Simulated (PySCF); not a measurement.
Unknown compound

An unknown has the formula C6H12. Its calculated NMR data are:

1H NMR (500 MHz, computed): δ 1.05 (m, 6H), 0.43 (m, 2H), 0.20 (m, 1H), 0.16 (m, 1H), 0.02 (m, 2H).

13C{1H} NMR (computed): δ 37.5 (CH), 23.9 (CH3), 20.1 (CH), 6.3 (CH2).

PySCF calculation with structure optimised with PBE0-D3(BJ)/def2-SVP, NMR shieldings at B97-2/pcSseg-1/GIAO and J: B3LYP/pcJ-1 (without the spin–dipole term); one averaged value for each set of equivalent atoms, gas phase, one conformer, non-relativistic Hamiltonian.

δ = σ(ref) − σ, references computed at the same level: TMS for 1H (σ = 31.38 ppm) and 13C (σ = 183.69 ppm).

Deduce the structure.

Results:


1. The formula gives 1 degree of unsaturation (1 ring in the answer).
2. 4 carbon signals for 6 carbons: some carbons are equivalent by symmetry or fast rotation.
3. Carbon types of the structure: 2 × CH, 2 × CH2, 2 × CH3, which accounts for all hydrogens.
4. δC 37.5: sp3 CH; aliphatic region, no heteroatom directly attached.
5. δC 23.9: methyl carbon; a saturated carbon with 1 carbon neighbour and no heteroatom attached.
6. δC 20.1, 6.3: three-membered-ring carbon; carbons of three-membered rings are unusually shielded.
7. δH 1.05: hydrogen on a methyl carbon; far from electronegative atoms and π systems.
8. δH 0.43, 0.16, 0.02: hydrogen on a three-membered-ring carbon; cyclopropane-type protons are shielded by the ring.
9. δH 0.20: hydrogen on an sp3 CH; far from electronegative atoms and π systems.

These data were computed for SMILES CC(C)C1CC1.

The shifts were computed for this structure.

Splittings below 1 Hz are ignored in the labels, and close J values are merged. Couplings among chemically equivalent protons are left out too, so labels in AA′BB′ or AA′XX′ sets are apparent multiplicities. Unscaled 3J(H,H) at this level run about 10 % above measured values. Shifts are as computed. Against solution values, carbons near 30 ppm lie about +1 ppm off and those near 130 ppm about +2 ppm. Of 1211 compounds with measured shifts, 218 miss one by over three times the rms of a fit or turn the order of signals round; such compounds aren't used in these exercises. Only one conformer was computed, so three-bond couplings in flexible chains and rings are approximate.

Wall time of the runs with 18 atoms in the input: B97-2/pcSseg-1 NMR shielding, 15 s; B3LYP/pcJ-1 indirect spin-spin coupling, 60 s. They ran on one thread (processor not recorded). The times give a sense of scale, and aren't a controlled comparison.
